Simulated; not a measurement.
Relaxing Ba3Tl

The calculation used DFT PBE, scalar-relativistic, plane waves, PAW. Cutoff 420 eV, Γ-centred k mesh, Gaussian smearing, no spin polarisation in the final step.

The start puts Ba3Tl on the Cu3Au (L1_2) structure type (Pm-3m, No. 221), with Tl in place of Au, Ba in place of Cu, at a guessed volume.

```
CELL_PARAMETERS angstrom
5.17826 0.00000 0.00000
0.00000 5.17826 0.00000
0.00000 0.00000 5.17826
ATOMIC_POSITIONS crystal
Ba 0.00000 0.50000 0.50000
Ba 0.50000 0.00000 0.50000
Ba 0.50000 0.50000 0.00000
Tl 0.00000 0.00000 0.00000
```

Cell and atoms relax at zero pressure; the relaxation can't lower the symmetry of the start. After a coarse first stage the cell is made exact in the group found at 0.06 Å.

The zero of energy is the elements' standard structures at the same level; no fitted shifts are applied.

Question: What does it relax into?

Answer: It keeps Pm-3m (No. 221). The result has the Cu3Au (L1_2) structure. Conventional cell: a = 5.696 Å. Around Ba lie 4 Tl at 4.03 Å and 8 Ba at 4.03 Å; around Tl lie 12 Ba at 4.03 Å.

```cif
data_structure
_symmetry_space_group_name_H-M 'Pm-3m'
_symmetry_Int_Tables_number 221
_cell_length_a 5.6960
_cell_length_b 5.6960
_cell_length_c 5.6960
_cell_angle_alpha 90.000
_cell_angle_beta 90.000
_cell_angle_gamma 90.000
_cell_volume 184.80
loop_
_atom_site_label
_atom_site_type_symbol
_atom_site_symmetry_multiplicity
_atom_site_Wyckoff_symbol
_atom_site_fract_x
_atom_site_fract_y
_atom_site_fract_z
_atom_site_occupancy
Ba1 Ba 3 c 0.00000 0.50000 0.50000 1
Tl1 Tl 1 a 0.00000 0.00000 0.00000 1
```

Question: What are its volume, energy, density and gap?

Answer: The volume per atom is 46.20 Å³. The density is 5.54 g/cm³, the energy over the elements is -0.13 eV/atom and the gap on the 8×8×8 mesh is 0 eV (a metal).

The final run used a 8×8×8 mesh on its 4-atom cell and 0.10 eV smearing. The k mesh leaves about 4 meV/atom of noise in metals. Spin–orbit coupling is left out. Symmetry constrained the relaxation, so the result can be a saddle point. The steps took roughly 30 core-seconds in all.

Cost: 3 runs of about 0.57 core-minutes in all, on Arm Neoverse V2 (shared hosts).